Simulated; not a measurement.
The input, for the program:

```yaml
crystal:
  periodic: [false, false, false]
  atoms:
    - {symbol: B, position_ang: [0.000000, -0.203750, 0.850267]}
    - {symbol: N, position_ang: [0.000000, 0.096169, -0.775521]}
    - {symbol: H, position_ang: [0.000000, 0.848988, 1.657096]}
basis:
  gaussian: {orbitals: 6-31G, fitting: {mean_field: def2-universal-jkfit}}
magnetization: {spin_polarized: false, initial_magnetization: 3}
correlation: {method: ccsdt_q_b, electrons: all}
scf: {lower_state_search: off}
output: {forces: true}
```

```sh
$ dft run in.yaml --threads 1 --pin off --events-out ev --progress --plain --max-ram 2393MiB
```

The program prints:

```
these checks for a lower state are left out or cut short: starts, cluster_reference, orbital_swaps, neighbouring_geometries, increment
170 factors; integrals over basis functions are off by at most 8.3e-2 eV
mean field evaluation 1: about -2162.7110 eV, gradient 1.0e1 eV
mean field evaluation 2: about -2163.8589 eV, gradient 3.8e0 eV
mean field evaluation 4: about -2164.0501 eV, gradient 4.8e-1 eV
mean field evaluation 8: about -2164.0596 eV, gradient 9.1e-6 eV
mean field -2164.05961221 eV, -79.5277238964 hartree, gradient 9.1e-6 eV, S^2 3.750000; 0 other end points of the search recorded, 0 dependent functions left out
reference -2164.05961221 eV, -79.5277238964 hartree; 8, 5 occupied and 12, 15 virtual orbitals, 170 factors
second order -2.50102694 eV of doubles, -0.05650266 eV of singles
cycle   1  -2.97025758 eV  change   -4.1e-1 eV  update   6.6e-2
cycle   2  -3.21044571 eV  change   -2.4e-1 eV  update   3.1e-2
cycle   3  -3.30209171 eV  change   -9.2e-2 eV  update   1.9e-2
cycle   4  -3.31586625 eV  change   -1.4e-2 eV  update   8.7e-3
cycle   5  -3.31712347 eV  change   -1.3e-3 eV  update   4.8e-3
cycle   6  -3.31834717 eV  change   -1.2e-3 eV  update   2.8e-3
cycle   7  -3.31883254 eV  change   -4.9e-4 eV  update   1.8e-3
cycle   8  -3.31927778 eV  change   -4.5e-4 eV  update   1.1e-3
cycle   9  -3.31969677 eV  change   -4.2e-4 eV  update   6.0e-4
cycle  10  -3.31961159 eV  change    8.5e-5 eV  update   3.3e-4
cycle  11  -3.31958119 eV  change    3.0e-5 eV  update   1.8e-4
cycle  12  -3.31960857 eV  change   -2.7e-5 eV  update   9.5e-5
cycle  13  -3.31962239 eV  change   -1.4e-5 eV  update   4.8e-5
cycle  14  -3.31962885 eV  change   -6.5e-6 eV  update   2.5e-5
cycle  15  -3.31962500 eV  change    3.9e-6 eV  update   1.4e-5
cycle  16  -3.31961994 eV  change    5.1e-6 eV  update   8.8e-6
cycle  17  -3.31961493 eV  change    5.0e-6 eV  update   5.2e-6
cycle  18  -3.31961415 eV  change    7.9e-7 eV  update   3.3e-6
cycle  19  -3.31961493 eV  change   -7.8e-7 eV  update   2.1e-6
cycle  20  -3.31961551 eV  change   -5.9e-7 eV  update   1.3e-6
cycle  21  -3.31961585 eV  change   -3.4e-7 eV  update   7.9e-7
perturbative correction -0.00400766 eV, -0.0001472787 hartree
the calculation of the forces begins
Total energy: -2167.38323572 eV, -79.6498648076 hartree
Atom 0 at     0.000000    -0.203750     0.850267 Å, force     0.000000     1.621811    -0.179767 eV/Å
Atom 1 at     0.000000     0.096169    -0.775521 Å, force    -0.000000    -0.214898     1.295139 eV/Å
Atom 2 at     0.000000     0.848988     1.657096 Å, force    -0.000000    -1.406913    -1.115373 eV/Å
Dipole moment:     0.000000    -0.053514     0.252845 e Å
Checks for a lower state left out: starts, cluster_reference, orbital_swaps, neighbouring_geometries, increment
```

Forces (eV/Å):
```
B    0.000  1.622 -0.180
N    0.000 -0.215  1.295
H    0.000 -1.407 -1.115
```

Ran on 1 thread of INTEL XEON PLATINUM 8581C, shared host: 26 s wall, 0.46 GiB peak host memory.

Hardware: one thread of Intel Xeon Platinum 8581C. The machine was shared, and the program was a development build.
